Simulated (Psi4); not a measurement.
# wB97X-V/def2-SVP run of C3H4N2 (imidazole)

What is the energy change on altering one bond length of C3H4N2 (imidazole) at wB97X-V/def2-SVP? 

Program for the calculation: Psi4 1.11.

1 further run of the same task is left out (set aside as unsound or not needed). Runs told in other sessions of the task aren't counted.

### 1 The system as given

C3H4N2: 9 atoms, total charge 0, spin state singlet. SMILES: `c1c[nH]cn1`. Geometry: relaxed at PBE0-D4/def2-TZVP.

Bond lengths: C1–C2 1.365 Å, C2–N3 1.369 Å, N3–C4 1.355 Å, C1–N5 1.368 Å, C4–N5 1.307 Å, C1–H6 1.079 Å, C2–H7 1.077 Å, N3–H8 1.004 Å, C4–H9 1.080 Å. Some angles: C1–C2–N3 105.1°, C2–C1–N5 110.6°, C2–N3–C4 107.4°, N3–C4–N5 111.6°, C1–N5–C4 105.4°, C1–C2–H7 132.5°, N3–C2–H7 122.4°, C2–C1–H6 127.8°, N5–C1–H6 121.6°, C2–N3–H8 126.2°.

### 2 The energy at wB97X-V/def2-SVP

File c3h4n2.in:

```
memory 2200 MB

molecule {
  0 1
  C      0.00266451     2.15251144    -0.88112260
  C      1.33864419    -0.00844708    -1.33066955
  N      0.38427581    -1.74656047     0.32983280
  C     -1.45123407    -0.58171439     1.68376487
  N     -1.72936397     1.77424496     0.99945725
  H      0.19449061     3.95774791    -1.80907261
  H      2.83334197    -0.45570745    -2.63784980
  H      0.94344577    -3.55149459     0.50918670
  H     -2.51622703    -1.54058033     3.13645404
  units au
  symmetry c1
}

set basis def2-SVP
set puream true
set e_convergence 1e-09
set d_convergence 1e-08
set scf_type pk
set dft_radial_points 99
set dft_spherical_points 590

e_tot, wfn = energy('wb97x-v', return_wfn=True)
```

Launch:

```
$ psi4 -i c3h4n2.in -o c3h4n2.out -n 1
```

c3h4n2.out (excerpt; [...] marks lines left out):

```text
[...]
  Running in c1 symmetry.
[...]
  Nuclear repulsion =  164.120452259166228
[...]
  Multiplicity = 1
[...]
  Nalpha       = 18
  Nbeta        = 18
[...]
    Number of basis functions: 90
[...]
   @RKS iter   1:  -225.85431877381191   -8.47993e-02   5.50980e-03 DIIS/ADIIS
[...]
   @RKS iter  13:  -225.98833621271118   -2.07478e-12   4.87065e-09 DIIS
[...]
    Orbital Energies [Eh]
    ---------------------
    Doubly Occupied:
       1A    -14.480203     2A    -14.390608     3A    -10.330638
       4A    -10.307471     5A    -10.286626     6A     -1.148032
       7A     -0.992754     8A     -0.867345     9A     -0.732416
      10A     -0.706786    11A     -0.679173    12A     -0.555082
      13A     -0.549438    14A     -0.544553    15A     -0.511366
      16A     -0.384294    17A     -0.368597    18A     -0.327134
[...]
  @RKS Final Energy:  -225.98833621271118
   => Energetics <=
    Nuclear Repulsion Energy =            164.1204522591662283
    One-Electron Energy =                -629.3093697820794432
    Two-Electron Energy =                 260.9756901925674697
    DFT Exchange-Correlation Energy =     -21.9151114825762541
    Empirical Dispersion Energy =           0.0000000000000000
    VV10 Nonlocal Energy =                  0.1400026002108257
    Total Energy =                       -225.9883362127112036
[...]
 Multipole Moments:
 ------------------------------------------------------------------------------------
     Multipole            Electronic (a.u.)      Nuclear  (a.u.)        Total (a.u.)
 ------------------------------------------------------------------------------------
 L = 1.  Multiply by 2.5417464519 to convert [e a0] to [Debye]
 Dipole X            :         -0.5447878            1.2681028            0.7233150
 Dipole Y            :         -0.0112145           -1.2994176           -1.3106322
 Dipole Z            :          0.5475648           -0.7335674           -0.1860026
 Magnitude           :                                                    1.5084887
[...]
```

It took 2.1 min on 1 thread of Intel Xeon 6975P-C (Granite Rapids), shared host; peak memory 1 GiB.

### 3 The distorted shape, same level

File job.in:

```
memory 2.2 GB

molecule {
  0 1
  C
  C 1 R2
  N 2 R3 1 A3
  C 3 R4 2 A4 1 D4
  N 4 R5 3 A5 2 D5
  H 1 R6 2 A6 3 D6
  H 2 R7 1 A7 6 D7
  H 3 R8 4 A8 5 D8
  H 4 R9 5 A9 1 D9

  R2 = 1.365305
  R3 = 1.368629
  A3 = 105.06607
  R4 = 1.355261
  A4 = 107.35053
  D4 = -0.00015
  R5 = 1.306562
  A5 = 111.60521
  D5 = -5e-05
  R6 = 1.078895
  A6 = 127.84913
  D6 = -179.99945
  R7 = 1.4002
  A7 = 132.54739
  D7 = -0.00104
  R8 = 1.004409
  A8 = 126.41978
  D8 = 179.99949
  R9 = 1.079825
  A9 = 125.93693
  D9 = -179.99883
  units angstrom
  symmetry c1
}

set {
  puream true
  e_convergence 1e-09
  d_convergence 1e-08
  scf_type pk
  dft_radial_points 99
  dft_spherical_points 590
}

energy("wb97x-v/def2-SVP")
```

Launch:

```
$ psi4 job.in job.out -n 1
```

job.out (excerpt; [...] marks lines left out):

```text
[...]
  Running in c1 symmetry.
[...]
  Nuclear repulsion =  162.854053867433635
[...]
  Multiplicity = 1
[...]
  Nalpha       = 18
  Nbeta        = 18
[...]
    Number of basis functions: 90
[...]
   @RKS iter   1:  -225.80004467303385   -1.59138e-01   5.73252e-03 ADIIS/DIIS
[...]
   @RKS iter  13:  -225.94941782747642   -4.06430e-12   5.21674e-09 DIIS
[...]
    Orbital Energies [Eh]
    ---------------------
    Doubly Occupied:
       1A    -14.482994     2A    -14.393305     3A    -10.333212
       4A    -10.332660     5A    -10.288982     6A     -1.150763
       7A     -0.994523     8A     -0.863652     9A     -0.733729
      10A     -0.705756    11A     -0.660577    12A     -0.557106
      13A     -0.551808    14A     -0.513656    15A     -0.499586
      16A     -0.386234    17A     -0.370163    18A     -0.328372
[...]
  @RKS Final Energy:  -225.94941782747642
   => Energetics <=
    Nuclear Repulsion Energy =            162.8540538674336347
    One-Electron Energy =                -626.7755869303541658
    Two-Electron Energy =                 259.6753444239271857
    DFT Exchange-Correlation Energy =     -21.8430823323875352
    Empirical Dispersion Energy =           0.0000000000000000
    VV10 Nonlocal Energy =                  0.1398531439044141
    Total Energy =                       -225.9494178274764238
[...]
 Multipole Moments:
 ------------------------------------------------------------------------------------
     Multipole            Electronic (a.u.)      Nuclear  (a.u.)        Total (a.u.)
 ------------------------------------------------------------------------------------
 L = 1.  Multiply by 2.5417464519 to convert [e a0] to [Debye]
 Dipole X            :         -0.0000310            0.0000457            0.0000147
 Dipole Y            :         -0.9110257            0.7820705           -0.1289552
 Dipole Z            :         -0.5775919            2.0655048            1.4879129
 Magnitude           :                                                    1.4934906
[...]
```

It took 2 min on 1 thread of Intel Xeon 6975P-C (Granite Rapids), shared host; peak memory 0.99 GiB.

### 4 Results

At wB97X-V/def2-SVP:

| quantity | value |
| --- | --- |
| first shape: total energy | -225.98834 Eh |
| first shape: dipole moment | 3.83 D |
| first shape: HOMO energy | -8.90 eV |
| first shape: LUMO energy | 3.24 eV |
| first shape: HOMO–LUMO gap | 12.14 eV |
| distorted shape: total energy | -225.94942 Eh |
| distorted shape: dipole moment | 3.80 D |
| distorted shape: HOMO energy | -8.94 eV |
| distorted shape: LUMO energy | 2.98 eV |
| distorted shape: HOMO–LUMO gap | 11.91 eV |
| energy change with the C2–H7 bond stretched from 1.077 to 1.400 Å | 1.059 eV |

**Reading.** With the C2–H7 bond stretched from 1.077 to 1.400 Å the energy rises by 1.06 eV (102 kJ/mol). The first shape isn't relaxed at this level, so the change isn't measured from a minimum.
